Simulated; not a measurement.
We consider chalcopyrite AgGaSe2, described by r²SCAN+rVV10 (PAW).

Run with plane-wave cutoff 560 eV, 8×8×8 k mesh, Fermi–Dirac smearing 0.01 eV, no spin polarisation, scalar-relativistic PAW data made under PBE.

Energies at three volumes about the minimum:

```csv
V (Å³/atom),E − E_lowest (meV/atom)
23.982,1.93
24.471,0.00
24.961,1.78
```

**Question.** Fit a parabola by hand: where is the minimum, and what is the bulk modulus?

**Answer.** Slopes: (0.00 − 1.93)/(24.471 − 23.982) = -3.947 and (1.78 − 0.00)/(24.961 − 24.471) = 3.633 meV/Å³. Curvature E″ = 2 × (3.633 − (-3.947))/(24.961 − 23.982) = 15.485 meV/Å⁶. From the middle of the first interval, the slope vanishes at V0 = 24.2265 − (-3.947)/15.485 = 24.481 Å³/atom. B = V0 E″ = 24.481 × 15.485 meV/Å³ × 0.1602 GPa per meV/Å³ = 60.7 GPa. The full Birch–Murnaghan fit to all volumes gives V0 = 24.471 Å³/atom and B0 = 60.6 GPa.

Shape and atoms are relaxed at each volume.

Note: the bulk modulus comes from volumes at which shape and atoms were relaxed.
